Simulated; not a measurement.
This geometry of C₃H₄FN (9 atoms, charge 0, multiplicity 1) is a first-order saddle point.

Theory: RKS B3LYP-D4/def2-SVP.

```xyz
9
Properties=species:S:1:pos:R:3
C -0.036 -1.232 -0.468
C 0.515 -0.032 0.247
F 1.637 -0.257 0.983
C -0.005 1.183 0.254
N -0.415 2.336 0.106
H -1.053 -1.494 -0.135
H 0.622 -2.084 -0.245
H -0.058 -1.094 -1.561
H -1.119 2.628 0.800
```

Question: Which two structures does it join? (They come from a converged band through this point; their orientation in space is the band's.)

Answer: No bond is made or broken. The dihedral H6–C1–C2–F3 goes from -180 to 59°. The two ends are copies of one structure, up to a mirror image or an exchange of like atoms.

Image 0:

```xyz
9
Properties=species:S:1:pos:R:3
C 0.036 -1.172 -0.591
C 0.572 0.088 -0.001
F 1.921 0.124 0.141
C -0.146 1.116 0.420
N -0.820 2.122 0.648
H -1.058 -1.129 -0.683
H 0.303 -2.043 0.032
H 0.463 -1.335 -1.595
H -1.183 2.182 1.611
```

Image 10:

```xyz
9
Properties=species:S:1:pos:R:3
C -0.036 -1.227 -0.467
C 0.429 -0.087 0.375
F 1.279 -0.426 1.378
C 0.054 1.176 0.250
N -0.176 2.362 0.010
H -0.559 -1.980 0.148
H 0.823 -1.725 -0.947
H -0.721 -0.881 -1.254
H -1.005 2.741 0.490
```

Question: How far does it lie above each of them?

Answer: 9.8 kJ/mol above the first and 9.8 kJ/mol above the second. This is the barrier of this one path; another mechanism may lie lower.

The run took 8.5 min on 1 thread of Intel(R) Xeon(R) Processor @ 2.50GHz (Skylake/Cascade Lake) (shared host), peak memory 0.19 GiB.
